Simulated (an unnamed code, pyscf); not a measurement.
`[O]=[C]1[CH]=[CH]1` → `[CH]#[C][CH]=[O]`, a rearrangement on the singlet surface: C–C, C–H broken, C–H formed. Single points on ωB97X-D3(BJ)/def2-SVP structures (PySCF, gas phase). Wave-function energies: unnamed code, frozen core, RHF or UHF references. In kcal/mol, from the reactant's lowest minimum found.

```json
[
 {"level": "ωB97M-D3(BJ)/def2-TZVP", "barrier": "61.98", "reaction energy": "-2.74"},
 {"level": "M06-2X/def2-TZVP", "barrier": "65.54", "reaction energy": "-0.58"},
 {"level": "CCSD(T)/cc-pV(D+d)Z", "barrier": "60.11", "reaction energy": "-7.10"},
 {"level": "CCSDT(Q)/cc-pV(D+d)Z", "barrier": "___", "reaction energy": "___"},
 {"level": "CCSD(T)/cc-pV(T+d)Z", "barrier": "61.41", "reaction energy": "-6.96"},
 {"level": "CCSD(T)/cc-pV(Q+d)Z", "barrier": "___", "reaction energy": "-6.43"}
]
```

### Question
What belongs in the gaps?

### Answer

- CCSDT(Q)/cc-pV(D+d)Z, barrier: 59.06
- CCSDT(Q)/cc-pV(D+d)Z, reaction energy: -7.38
- CCSD(T)/cc-pV(Q+d)Z, barrier: 62.09

In cc-pV(D+d)Z, going from CCSD(T) to CCSDT(Q) shifts the barrier by -1.06 and the reaction energy by -0.28 kcal/mol. With HF in the quadruple-zeta basis and the correlation energy extrapolated as X⁻³ from X = 3, 4, CCSD(T) gives 62.54 and -6.11; adding the double-zeta shift gives ΔE‡ = 61.48 and ΔE = -6.39 kcal/mol, without core correlation, relativity or geometry relaxation at these levels. This saddle turned up in a search for another step; its sides and bond changes are read from the two ends of the descent. This is the saddle that the search found; another between the same sides may lie lower.
